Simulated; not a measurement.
Results of HSE06-D3(BJ) (PAW) for CsCl-type TlCl. The runs warned that an interatomic distance lies near a switch of the D3(BJ) dispersion term, which can move the equilibrium cell; the gaps at a given volume do not depend on that term.

Numerical settings: plane-wave cutoff 460 eV, 8×8×8 k mesh, Fermi–Dirac smearing 0.01 eV, scalar-relativistic PAW data made under PBE.

Response to compression and expansion:

| V (Å³/atom) | direct gap at Γ (eV) | smallest gap on the k mesh (eV) |
|---|---|---|
| 25.910 | 10.832 | 2.556 |
| 26.591 | 10.770 | 2.646 |
| 26.896 | 10.743 | 2.684 |
| 27.273 | 10.709 | 2.730 |
| 27.955 | 10.650 | 2.809 |
| 28.637 | 10.591 | 2.883 |

The fundamental gap (2.73 eV at 27.273 Å³/atom, on the SCF mesh) is direct at X, not at Γ.

Spin–orbit coupling is not included; with these elements it can move the gap by several tenths of an eV or more.
